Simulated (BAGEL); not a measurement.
# doublet MgO+: a chain of runs

We compute a single-point energy (doublet MgO+, CASPT2(7,8)/cc-pVDZ), then a single-point energy (singlet MgO, CASPT2(8,8)/cc-pV(D+d)Z), then a single-point energy (doublet MgO+, CASPT2(7,8)/cc-pV(D+d)Z), then the energy (singlet MgO, CASPT2(8,8)/cc-pVTZ), then the energy (doublet MgO+, CASPT2(7,8)/cc-pVTZ), then a single-point energy (singlet MgO, CASPT2(8,8)/cc-pV(T+d)Z), then the energy (doublet MgO+, CASPT2(7,8)/cc-pV(T+d)Z) of MgO. 

The results are computed with BAGEL 1.2.2.

4 further runs of the same task are left out: 4 set aside as unsound or not needed.

### 1 The structure to begin with

MgO+ has 2 atoms, charge +1, and is taken as a doublet. SMILES of the parent species: `[O]=[Mg]`. Geometry: a GFN2-xTB relaxation, a rough one for these elements and not checked as a minimum. That shape belongs to the parent species and isn't relaxed for this state.

Bond lengths: O1–Mg2 1.642 Å.

### 2 The energy at CASPT2(7,8)/cc-pVDZ (density fitting with tzvpp-jkfit, property ionisation energy) (run 1)

Contents of caspt2.json:

```json
{ "bagel" : [

{
  "title" : "molecule",
  "basis" : "cc-pvdz.json",
  "df_basis" : "tzvpp-jkfit",
  "angstrom" : true,
  "geometry" : [
    { "atom" : "O", "xyz" : [       0.000000,       0.000000,       0.000000 ] },
    { "atom" : "Mg", "xyz" : [       0.000000,       0.000000,       1.641970 ] }
  ]
},

{
  "title" : "hf",
  "charge" : 2
},

{
  "title" : "casscf",
  "nstate" : 1,
  "nact" : 8,
  "nclosed" : 6,
  "charge" : 1,
  "nspin" : 1,
  "maxiter" : 200,
  "natocc" : true
},

{
  "title" : "print",
  "file" : "orbitals.molden",
  "orbitals" : true
},

{
  "title" : "smith",
  "method" : "caspt2",
  "ms" : true,
  "xms" : true,
  "sssr" : true,
  "shift" : 0.2,
  "shift_imag" : true,
  "ncore" : 2
}

]}
```

The basis set cc-pVDZ is read from a file made from the Basis Set Exchange's data (not shown).

Command:

```console
$ BAGEL_NUM_THREADS=1 BAGEL caspt2.json > caspt2.out
```

The log of the run:

```text
* using 1 threads per process

  ===============================================================
  ===============================================================

  *** Geometry ***

  { "atom" : "O", "xyz" : [      0.000000,      0.000000,      0.000000 ] },
  { "atom" : "Mg", "xyz" : [      0.000000,      0.000000,      3.102874 ] },

  Number of auxiliary basis functions:      189

  Since a DF basis is specified, we compute 2- and 3-index integrals:
    o Being stored without compression. Storage requirement is 0.002 GB

  Number of basis functions:       32
  Number of electrons      :       20

    * METHOD: MOLECULE                             0.03

  *** RHF ***

  === Nuclear Repulsion ===
    30.9390623607

      * DIIS with orbital gradients will be used.

  === RHF iteration (cc-pvdz.json) ===
      0       -273.42784520          0.01865523           0.00
      1       -273.45628927          0.00294829           0.00
      2       -273.45796057          0.00085867           0.00
      3       -273.45811928          0.00020429           0.00
      4       -273.45813045          0.00004239           0.00
      5       -273.45813105          0.00000536           0.00
      6       -273.45813106          0.00000052           0.00
      7       -273.45813106          0.00000006           0.00
      8       -273.45813106          0.00000001           0.00
      9       -273.45813106          0.00000000           0.00
    * SCF iteration converged.

    * Permanent dipole moment:
           (   -0.000000,    -0.000000,    -2.182621) a.u.

    * METHOD: HF                                   0.05

  ---------------------------
      CASSCF calculation
  ---------------------------

    * nstate   :      1
    * nclosed  :      6
    * nact     :      8
    * nvirt    :     18
  === CASSCF iteration (cc-pvdz.json) ===

    * Using the second-order algorithm

      0  0      -274.13029459     2.61e-02      0.03

      1  0      -274.19474022     5.22e-03      0.05

      2  0      -274.22976027     2.79e-03      0.04

      3  0      -274.24222640     1.92e-03      0.04

      4  0      -274.24415086     1.31e-03      0.04

      5  0      -274.24440668     6.38e-04      0.04

      6  0      -274.24445088     3.12e-04      0.04

      7  0      -274.24446004     1.60e-04      0.04

      8  0      -274.24446223     8.38e-05      0.04

      9  0      -274.24446279     4.40e-05      0.04

     10  0      -274.24446293     2.31e-05      0.04

     11  0      -274.24446297     1.21e-05      0.04

     12  0      -274.24446298     6.32e-06      0.04

     13  0      -274.24446299     3.30e-06      0.04

     14  0      -274.24446299     1.72e-06      0.04

     15  0      -274.24446299     8.95e-07      0.04

     16  0      -274.24446299     4.66e-07      0.04

     17  0      -274.24446299     2.42e-07      0.04

     18  0      -274.24446299     1.26e-07      0.04

     19  0      -274.24446299     6.56e-08      0.04

     20  0      -274.24446299     3.41e-08      0.04

     21  0      -274.24446299     1.78e-08      0.04

     22  0      -274.24446299     9.19e-09      0.04

    * Second-order optimization converged. *

     guess   0:   closed 111.....             open ...1....

  === FCI iteration ===

      0  0      -274.14043435     8.85e-03      0.00
      1  0      -274.23671519     2.84e-03      0.00
      2  0      -274.24377057     8.28e-04      0.00
      3  0      -274.24440791     2.16e-04      0.00
      4  0      -274.24445944     6.30e-05      0.00
      5  0      -274.24446284     1.16e-05      0.00
      6  0      -274.24446298     2.54e-06      0.00
      7  0      -274.24446299     6.11e-07      0.00
      8  0      -274.24446299     1.05e-07      0.00
      9  0      -274.24446299     1.96e-08      0.00
     10  0      -274.24446299     4.14e-09      0.00
     11  0      -274.24446299     6.80e-10      0.00
     12  0      -274.24446299     1.32e-10      0.00
     13  0 *    -274.24446299     2.71e-11      0.00

     * ci vector, state   0, <S^2> = 0.7500
       222a....     0.9810330151
       22.a2...     0.0706554496
       2.2a.2..     0.0677774249

    * METHOD: CASSCF                               1.00

    * METHOD: PRINT                                0.00

  === SMITH program ===

    * freezing 2 orbitals

    * Approximate memory requirement for SMITH calulation per MPI process:
      o Storage requirement for T-amplitude, lambda, and residual is 0.00 GB
      o Storage requirement for MO integrals is 0.00 GB
    * Calculating and saving rdm4f

    * Zeroth order energy : state  0       -5.9832937838

    * CASPT2 iteration is performed using orthogonal basis

      -------------------------------------------  CASPT2 iteration  ---------------------------------------------------
       #      aibj      arbs      arbi      airj      risj      airs      arst      rist         Etot      error   time
      ------------------------------------------------------------------------------------------------------------------

       0  -0.00142  -0.03883  -0.00032  -0.00077  -0.00013  -0.00024  -0.02625  -0.00005   -0.0680043  0.0027504   0.15
       1  -0.00143  -0.03904  -0.00032  -0.00078  -0.00014  -0.00025  -0.02654  -0.00005   -0.0685349  0.0006572   0.15
       2  -0.00143  -0.03905  -0.00032  -0.00078  -0.00014  -0.00025  -0.02657  -0.00005   -0.0685822  0.0001584   0.15
       3  -0.00143  -0.03906  -0.00032  -0.00078  -0.00014  -0.00025  -0.02656  -0.00005   -0.0685853  0.0000386   0.14
       4  -0.00143  -0.03906  -0.00032  -0.00078  -0.00014  -0.00025  -0.02656  -0.00005   -0.0685854  0.0000094   0.15
       5  -0.00143  -0.03906  -0.00032  -0.00078  -0.00014  -0.00025  -0.02656  -0.00005   -0.0685855  0.0000027   0.14
       6  -0.00143  -0.03906  -0.00032  -0.00078  -0.00014  -0.00025  -0.02656  -0.00005   -0.0685855  0.0000005   0.15

      ------------------------------------------------------------------------------------------------------------------

    * CASPT2 energy : state  0     -274.3132022620
        w/o shift correction       -274.3130484460
        reference weight              0.9859435847

    * METHOD: SMITH                                2.14

  ===============================================================
```

Wall time 3.6 s (1 thread of Arm Neoverse V1, shared host); peak memory 0.24 GiB.

### 3 Singlet neutral MgO: a single-point energy at CASPT2(8,8)/cc-pV(D+d)Z (density fitting with tzvpp-jkfit, property ionisation energy) (run 2)

Contents of caspt2.json:

```json
{ "bagel" : [

{
  "title" : "molecule",
  "basis" : "cc-pv_d+d_z.json",
  "df_basis" : "tzvpp-jkfit",
  "angstrom" : true,
  "geometry" : [
    { "atom" : "O", "xyz" : [    0.000000,    0.000000,    0.000000 ] },
    { "atom" : "Mg", "xyz" : [    0.000000,    0.000000,    1.641970 ] }
  ]
},
{ "title" : "hf" },
{ "title" : "casscf", "nstate" : 1, "nact" : 8, "nclosed" : 6, "maxiter" : 200, "natocc" : true },
{ "title" : "print", "file" : "orbitals.molden", "orbitals" : true },
{ "title" : "smith", "method" : "caspt2", "ms" : true, "xms" : true, "sssr" : true, "shift" : 0.2, "shift_imag" : true, "ncore" : 2 }

]}
```

The basis set cc-pV(D+d)Z is read from a file made from the Basis Set Exchange's data (not shown).

Command:

```console
$ BAGEL_NUM_THREADS=1 BAGEL caspt2.json > caspt2.out
```

The log of the run:

```text
* using 1 threads per process

  ===============================================================
  ===============================================================

  *** Geometry ***

  { "atom" : "O", "xyz" : [      0.000000,      0.000000,      0.000000 ] },
  { "atom" : "Mg", "xyz" : [      0.000000,      0.000000,      3.102874 ] },

  Number of auxiliary basis functions:      189

  Since a DF basis is specified, we compute 2- and 3-index integrals:
    o Being stored without compression. Storage requirement is 0.002 GB

  Number of basis functions:       37
  Number of electrons      :       20

    * METHOD: MOLECULE                             0.03

  *** RHF ***

  === Nuclear Repulsion ===
    30.9390623607

      * DIIS with orbital gradients will be used.

  === RHF iteration (cc-pv_d+d_z.json) ===
      0       -273.94901684          0.04323869           0.00
      1       -270.76509584          0.18659599           0.00
      2       -274.24827676          0.02793186           0.00
      3       -274.33507386          0.00747500           0.00
      4       -274.34245665          0.00035489           0.00
      5       -274.34248930          0.00008992           0.00
      6       -274.34249330          0.00004172           0.00
      7       -274.34249432          0.00002781           0.00
      8       -274.34249510          0.00001317           0.00
      9       -274.34249529          0.00000310           0.00
     10       -274.34249530          0.00000102           0.00
     11       -274.34249530          0.00000038           0.00
     12       -274.34249530          0.00000006           0.00
     13       -274.34249530          0.00000002           0.00
     14       -274.34249530          0.00000001           0.00
     15       -274.34249530          0.00000000           0.00
    * SCF iteration converged.

    * Permanent dipole moment:
           (   -0.000000,     0.000000,    -3.255340) a.u.

    * METHOD: HF                                   0.07

  ---------------------------
      CASSCF calculation
  ---------------------------

    * nstate   :      1
    * nclosed  :      6
    * nact     :      8
    * nvirt    :     23
  === CASSCF iteration (cc-pv_d+d_z.json) ===

    * Using the second-order algorithm

      0  0      -274.39707050     2.23e-02      0.07

      1  0      -274.45184642     8.04e-03      0.07

      2  0      -274.48862701     5.40e-03      0.06

      3  0      -274.50844003     1.95e-03      0.06

      4  0      -274.51258642     1.16e-03      0.06

      5  0      -274.51324893     7.82e-04      0.06

      6  0      -274.51339854     4.33e-04      0.06

      7  0      -274.51343529     2.21e-04      0.06

      8  0      -274.51344454     1.09e-04      0.06

      9  0      -274.51344691     5.39e-05      0.06

     10  0      -274.51344754     2.67e-05      0.06

     11  0      -274.51344770     1.33e-05      0.06

     12  0      -274.51344775     6.86e-06      0.06

     13  0      -274.51344776     3.80e-06      0.06

     14  0      -274.51344777     2.46e-06      0.06

     15  0      -274.51344777     1.93e-06      0.06

     16  0      -274.51344777     1.71e-06      0.06

     17  0      -274.51344777     1.57e-06      0.06

     18  0      -274.51344777     1.46e-06      0.06

     19  0      -274.51344777     1.36e-06      0.06

     20  0      -274.51344777     1.26e-06      0.06

     21  0      -274.51344777     1.17e-06      0.06

     22  0      -274.51344777     1.08e-06      0.06

     23  0      -274.51344777     1.01e-06      0.06

     24  0      -274.51344777     9.32e-07      0.06

     25  0      -274.51344778     8.63e-07      0.06

     26  0      -274.51344778     8.00e-07      0.06

     27  0      -274.51344778     7.41e-07      0.06

     28  0      -274.51344778     6.87e-07      0.06

     29  0      -274.51344778     6.36e-07      0.06

     30  0      -274.51344778     5.90e-07      0.06

     31  0      -274.51344778     5.46e-07      0.06

     32  0      -274.51344778     5.06e-07      0.06

     33  0      -274.51344778     4.69e-07      0.06

     34  0      -274.51344778     4.35e-07      0.06

     35  0      -274.51344778     4.03e-07      0.06

     36  0      -274.51344778     3.73e-07      0.06

     37  0      -274.51344778     3.46e-07      0.06

     38  0      -274.51344778     3.20e-07      0.06

     39  0      -274.51344778     2.97e-07      0.06

     40  0      -274.51344778     2.75e-07      0.06

     41  0      -274.51344778     2.55e-07      0.06

     42  0      -274.51344778     2.36e-07      0.06

     43  0      -274.51344778     2.19e-07      0.06

     44  0      -274.51344778     2.03e-07      0.06

     45  0      -274.51344778     1.88e-07      0.06

     46  0      -274.51344778     1.74e-07      0.06

     47  0      -274.51344778     1.61e-07      0.06

     48  0      -274.51344778     1.49e-07      0.06

     49  0      -274.51344778     1.39e-07      0.06

     50  0      -274.51344778     1.28e-07      0.06

     51  0      -274.51344778     1.19e-07      0.06

     52  0      -274.51344778     1.10e-07      0.06

     53  0      -274.51344778     1.02e-07      0.06

     54  0      -274.51344778     9.46e-08      0.06

     55  0      -274.51344778     8.77e-08      0.06

     56  0      -274.51344778     8.12e-08      0.06

     57  0      -274.51344778     7.53e-08      0.06

     58  0      -274.51344778     6.98e-08      0.06

     59  0      -274.51344778     6.46e-08      0.06

     60  0      -274.51344778     5.99e-08      0.06

     61  0      -274.51344778     5.55e-08      0.06

     62  0      -274.51344778     5.14e-08      0.06

     63  0      -274.51344778     4.76e-08      0.06

     64  0      -274.51344778     4.41e-08      0.06

     65  0      -274.51344778     4.09e-08      0.06

     66  0      -274.51344778     3.79e-08      0.05

     67  0      -274.51344778     3.51e-08      0.05

     68  0      -274.51344778     3.25e-08      0.06

     69  0      -274.51344778     3.01e-08      0.06

     70  0      -274.51344778     2.79e-08      0.05

     71  0      -274.51344778     2.59e-08      0.06

     72  0      -274.51344778     2.40e-08      0.06

     73  0      -274.51344778     2.22e-08      0.06

     74  0      -274.51344778     2.06e-08      0.05

     75  0      -274.51344778     1.91e-08      0.06

     76  0      -274.51344778     1.77e-08      0.06

     77  0      -274.51344778     1.64e-08      0.05

     78  0      -274.51344778     1.52e-08      0.05

     79  0      -274.51344778     1.41e-08      0.05

     80  0      -274.51344778     1.30e-08      0.05

     81  0      -274.51344778     1.21e-08      0.05

     82  0      -274.51344778     1.12e-08      0.05

     83  0      -274.51344778     1.04e-08      0.05

     84  0      -274.51344778     9.61e-09      0.05

    * Second-order optimization converged. *

     guess   0:   closed 1111....             open ........

  === FCI iteration ===

      0  0      -274.33198696     8.96e-03      0.00
      1  0      -274.48034712     4.32e-03      0.00
      2  0      -274.50653719     1.93e-03      0.00
      3  0      -274.51209973     7.43e-04      0.00
      4  0      -274.51322634     3.68e-04      0.00
      5  0      -274.51342030     1.24e-04      0.00
      6  0      -274.51344398     4.69e-05      0.00
      7  0      -274.51344708     1.87e-05      0.00
      8  0      -274.51344773     6.20e-06      0.00
      9  0      -274.51344777     1.85e-06      0.00
     10  0      -274.51344778     4.72e-07      0.00
     11  0      -274.51344778     1.21e-07      0.00
     12  0      -274.51344778     3.56e-08      0.00
     13  0      -274.51344778     1.06e-08      0.00
     14  0      -274.51344778     2.95e-09      0.00
     15  0      -274.51344778     8.75e-10      0.00
     16  0      -274.51344778     1.97e-10      0.00
     17  0 *    -274.51344778     4.48e-11      0.00

     * ci vector, state   0, <S^2> = 0.0000
       2222....     0.9359747937
       222.2...    -0.2653988165
       22.2.2..    -0.0703119653
       2.22..2.    -0.0703119653
       22abab..     0.0559040030
       22baba..     0.0559040030
       2a2ba.b.     0.0559040030
       2b2ab.a.     0.0559040030

    * METHOD: CASSCF                               5.01

    * METHOD: PRINT                                0.00

  === SMITH program ===

    * freezing 2 orbitals

    * Approximate memory requirement for SMITH calulation per MPI process:
      o Storage requirement for T-amplitude, lambda, and residual is 0.00 GB
      o Storage requirement for MO integrals is 0.00 GB
    * Calculating and saving rdm4f

    * Zeroth order energy : state  0       -4.3816664113

    * CASPT2 iteration is performed using orthogonal basis

      -------------------------------------------  CASPT2 iteration  ---------------------------------------------------
       #      aibj      arbs      arbi      airj      risj      airs      arst      rist         Etot      error   time
      ------------------------------------------------------------------------------------------------------------------

       0  -0.01058  -0.04674  -0.00329  -0.00106  -0.00024  -0.00191  -0.03837  -0.00009   -0.1022729  0.0041666   0.09
       1  -0.01059  -0.04726  -0.00331  -0.00108  -0.00024  -0.00193  -0.03936  -0.00009   -0.1038654  0.0009444   0.13
       2  -0.01059  -0.04725  -0.00331  -0.00108  -0.00024  -0.00194  -0.03950  -0.00009   -0.1039964  0.0002093   0.13
       3  -0.01059  -0.04726  -0.00331  -0.00108  -0.00024  -0.00194  -0.03950  -0.00009   -0.1040024  0.0000507   0.14
       4  -0.01059  -0.04726  -0.00331  -0.00108  -0.00024  -0.00194  -0.03950  -0.00009   -0.1040028  0.0000127   0.13
       5  -0.01059  -0.04726  -0.00331  -0.00108  -0.00024  -0.00194  -0.03950  -0.00009   -0.1040029  0.0000034   0.14
       6  -0.01059  -0.04726  -0.00331  -0.00108  -0.00024  -0.00194  -0.03950  -0.00009   -0.1040029  0.0000008   0.13

      ------------------------------------------------------------------------------------------------------------------

    * CASPT2 energy : state  0     -274.6178549174
        w/o shift correction       -274.6174506328
        reference weight              0.9743889504

    * METHOD: SMITH                                1.90

  ===============================================================
```

It took 7.2 s on 1 thread of Arm Neoverse V1, shared host; peak memory 0.29 GiB.

Runs 3 to 6 aren't shown in full; the table further down has their settings and results.

(Part 1 of 2 ends here.)
